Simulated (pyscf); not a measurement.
HO–In(OH)–O–SiH₃ (SMILES [OH][In]([OH])[O][SiH3]) + H₂O (SMILES O) -> HO–SiH₃ (SMILES O[SiH3]) + HO–In(OH)–OH (SMILES [OH][In]([OH])[OH]), a four-centre exchange (singlet surface; In–O, H–O broken, H–O, In–O formed). Single points on ωB97X-D3(BJ)/def2-SVP structures (PySCF, gas phase). Energies in eV from the separated reactants.

AM1 to PM7: differences of heats of formation from MOPAC, which are fitted to 298 K values and so differ in kind from electronic energies by zero-point and thermal terms. 

In single points PM7 puts the saddle at 0.01 eV and the reaction energy at +0.14 eV. Should these be trusted to within a few kcal/mol? Compare with ωB97M-D3(BJ)/def2-TZVP.

ωB97M-D3(BJ)/def2-TZVP gives ΔE‡ = -0.39 eV and ΔE = +0.18 eV. PM7 lies 0.40 eV over it in the barrier and 0.04 eV under it in the reaction energy, so on this step it does not hold to within 0.13 eV. ωB97M-D3(BJ)/def2-TZVP has limits of its own. On the reactant side the descent ends in an adduct with a In–O contact, 0.89 eV under the separated species and 0.45 eV under the saddle at ωB97X-D3(BJ)/def2-TZVP. On the product side the descent ends in an adduct with a In–O contact, 0.89 eV under the separated species and 0.19 eV under the saddle at ωB97X-D3(BJ)/def2-TZVP. At ωB97M-D3(BJ) the saddle lies under the separated reactants, which points to a path from their complex (located at ωB97X-D3(BJ) alone). At ωB97M-D3(BJ) the saddle lies under the separated products, which points to a path from their complex (located at ωB97X-D3(BJ) alone), and parting the products costs more than the saddle. What is counted as formed (In–O) is already present as a longer contact in the reactant adduct; forming that adduct is a step of its own. What is counted as broken (In–O) persists as a longer contact in the product adduct; parting that adduct is a step of its own. One saddle was located; it need not be the lowest between these sides. In the def2 sets elements past Kr carry core potentials, without spin-orbit coupling.
